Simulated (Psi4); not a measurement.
# C3H5Cl (SMILES C/C=C/Cl): CCSD/cc-pVDZ

What is the vertical singlet–triplet gap of C3H5Cl at CCSD/cc-pVDZ? 

Program for the calculation: Psi4 1.11.

1 further run of the same task is left out (it didn't finish).

**1. The structure to begin with**

C3H5Cl has 9 atoms, charge 0, and is taken as a singlet. SMILES: `C/C=C/Cl`. The coordinates come from a PBE0-D4/def2-TZVP relaxation.

Bond lengths: C1–C2 1.489 Å, C2–C3 1.323 Å, C3–Cl4 1.723 Å, C1–H5 1.094 Å, C1–H6 1.091 Å, C1–H7 1.094 Å, C2–H8 1.086 Å, C3–H9 1.083 Å. Some angles: C1–C2–C3 123.3°, C2–C3–Cl4 123.4°, C1–C2–H8 117.8°, C3–C2–H8 118.8°, C2–C1–H5 110.9°, C2–C1–H6 111.7°, C2–C1–H7 110.9°, C2–C3–H9 123.5°, Cl4–C3–H9 113.2°, H5–C1–H6 108.2°.

**2. The energy at CCSD/cc-pVDZ**

Contents of input.inp:

```
memory 2.2 GB

molecule {
  0 1
  C      0.174030     1.081720    -0.481760
  C      0.079560    -0.394680    -0.311190
  C     -0.271700    -0.974230     0.824660
  Cl    -0.380880    -2.682470     1.023190
  H     -0.499480     1.426620    -1.272190
  H     -0.080490     1.611010     0.438130
  H      1.185800     1.376040    -0.776810
  H      0.312930    -1.019920    -1.168380
  H     -0.519780    -0.424080     1.724330
  symmetry c1
  no_reorient
  no_com
}

set basis cc-pVDZ
set reference rhf
set puream true
set e_convergence 1e-09
set d_convergence 1e-08
set scf_type pk
set num_frozen_docc 8

energy("ccsd")
```

Command:

```console
psi4 input.inp input.out -n 1
```

input.out:

```text
[...]
  Running in c1 symmetry.
[...]
  Nuclear repulsion =  142.331544706865827
[...]
  Multiplicity = 1
[...]
  Nalpha       = 20
  Nbeta        = 20
[...]
    Number of basis functions: 85
[...]
   @RHF iter   1:  -575.91956093949364   -4.31208e-01   4.07195e-03 DIIS/ADIIS
[...]
   @RHF iter  12:  -576.00432145464993   -1.03455e-11   6.37994e-09 DIIS
[...]
    Orbital Energies [Eh]
    ---------------------
    Doubly Occupied:
       1A   -104.827067     2A    -11.291236     3A    -11.253528
       4A    -11.243109     5A    -10.554295     6A     -8.021962
       7A     -8.018485     8A     -8.018439     9A     -1.157066
      10A     -1.057242    11A     -0.924389    12A     -0.773800
      13A     -0.634345    14A     -0.622219    15A     -0.582143
      16A     -0.536575    17A     -0.513712    18A     -0.499474
      19A     -0.445368    20A     -0.353206
[...]
  @RHF Final Energy:  -576.00432145464993
   => Energetics <=
    Nuclear Repulsion Energy =            142.3315447068658273
    One-Electron Energy =               -1074.0164108784815653
    Two-Electron Energy =                 355.6805447169658692
    Total Energy =                       -576.0043214546499257
[...]
 Multipole Moments:
 ------------------------------------------------------------------------------------
     Multipole            Electronic (a.u.)      Nuclear  (a.u.)        Total (a.u.)
 ------------------------------------------------------------------------------------
 L = 1.  Multiply by 2.5417464519 to convert [e a0] to [Debye]
 Dipole X            :         11.7807206          -11.6872758            0.0934449
 Dipole Y            :         84.6270631          -83.8196716            0.8073915
 Dipole Z            :        -31.4720620           31.2363603           -0.2357017
 Magnitude           :                                                    0.8462673
[...]
      * MP2 total energy                      = -576.551252667246558
[...]
      * CCSD total energy                     = -576.597763078512912
[...]
```

Run time: 33 s. Hardware: 1 thread of Intel Xeon Platinum 8259CL at 2.50GHz (Skylake/Cascade Lake), shared host; peak memory 0.5 GiB.

**3. The triplet, same level**

Contents of c3h5cl.xyz:

```xyz
9
C3H5Cl
C      0.174030     1.081720    -0.481760
C      0.079560    -0.394680    -0.311190
C     -0.271700    -0.974230     0.824660
Cl    -0.380880    -2.682470     1.023190
H     -0.499480     1.426620    -1.272190
H     -0.080490     1.611010     0.438130
H      1.185800     1.376040    -0.776810
H      0.312930    -1.019920    -1.168380
H     -0.519780    -0.424080     1.724330
```

Contents of run_ase.py:

```python
import numpy as np
from ase.calculators.psi4 import Psi4
from ase.io import read

mol = read('c3h5cl.xyz')
calc = Psi4(atoms=mol, method='ccsd', basis='cc-pVDZ', memory='2200MB', num_threads=1, charge=0, multiplicity=3, label='c3h5cl', reference='uhf')
calc.psi4.set_options({'puream': True, 'e_convergence': 1e-09, 'd_convergence': 1e-08, 'scf_type': 'pk', 'num_frozen_docc': 8, 'maxiter': 100})
mol.calc = calc

print(f'energy: {mol.get_potential_energy():.6f} eV')
```

Command:

```console
python run_ase.py
```

c3h5cl.dat:

```text
[...]
  Running in c1 symmetry.
[...]
  Nuclear repulsion =  142.331544706865827
[...]
  Multiplicity = 3
[...]
  Nalpha       = 21
  Nbeta        = 19
[...]
    Number of basis functions: 85
[...]
   @UHF iter   1:  -575.72910698713724   -2.40754e-01   4.65591e-03 ADIIS/DIIS
[...]
   @UHF iter  15:  -575.87692125968579   -4.54747e-12   8.50360e-09 DIIS
[...]
   @S^2 Observed:                2.025201624E+00
[...]
    Orbital Energies [Eh]
    ---------------------
    Alpha Occupied:
       1A   -104.835835     2A    -11.285596     3A    -11.238324
       4A    -11.235504     5A    -10.561978     6A     -8.028600
       7A     -8.027792     8A     -8.026057     9A     -1.185779
      10A     -1.077045    11A     -0.939352    12A     -0.798412
      13A     -0.641984    14A     -0.629559    15A     -0.624250
      16A     -0.550554    17A     -0.538893    18A     -0.510979
      19A     -0.450699    20A     -0.440647    21A     -0.236124
    Alpha Virtual:
      22A      0.177388    23A      0.205360    24A      0.225999
      25A      0.256470    26A      0.256842    27A      0.273547
[...]
  @UHF Final Energy:  -575.87692125968579
   => Energetics <=
    Nuclear Repulsion Energy =            142.3315447068658273
    One-Electron Energy =               -1073.8120899235420893
    Two-Electron Energy =                 355.6036239569905320
    Total Energy =                       -575.8769212596857869
  UHF NO Occupations:
  HONO-2 :   19  A 1.9951844
  HONO-1 :   20  A 1.0000000
[...]
 Multipole Moments:
 ------------------------------------------------------------------------------------
     Multipole            Electronic (a.u.)      Nuclear  (a.u.)        Total (a.u.)
 ------------------------------------------------------------------------------------
 L = 1.  Multiply by 2.5417464519 to convert [e a0] to [Debye]
 Dipole X            :         -1.3098228            1.3744873            0.0646646
 Dipole Y            :         -9.2121118            9.9170871            0.7049752
 Dipole Z            :          3.5191070           -3.6673207           -0.1482137
 Magnitude           :                                                    0.7232834
[...]
      * MP2 total energy                      = -576.380296076549484
[...]
      * CCSD total energy                     = -576.436439635739248
```

The script printed:

```text
energy: -15685.634477 eV
```

Run time: 79 s. Hardware: 1 thread of Intel Xeon Platinum 8259CL at 2.50GHz (Skylake/Cascade Lake), shared host; peak memory 0.54 GiB.

**4. Summary of results**

At CCSD/cc-pVDZ, 8 core orbitals frozen:

```
                                                           quantity          value
                                              singlet: total energy  -576.59776 Eh
                       singlet: HOMO energy (Hartree–Fock orbitals)       -9.61 eV
                       singlet: LUMO energy (Hartree–Fock orbitals)        4.39 eV
                     singlet: HOMO–LUMO gap (Hartree–Fock orbitals)       14.00 eV
               singlet: correlation energy (8 core orbitals frozen)     -593.4 mEh
                                             singlet: T1 diagnostic          0.010
                                              triplet: total energy  -576.43644 Eh
triplet: HOMO energy (Hartree–Fock orbitals) (highest over α and β)       -6.43 eV
 triplet: LUMO energy (Hartree–Fock orbitals) (lowest over α and β)        1.09 eV
               triplet: correlation energy (8 core orbitals frozen)     -559.5 mEh
                         triplet: ⟨S²⟩ of the reference determinant          2.025
                                             triplet: T1 diagnostic          0.025
                   vertical energy of the triplet above the singlet       4.390 eV
```

**Reading.** At this shape the triplet lies 4.39 eV (101 kcal/mol) above the singlet.
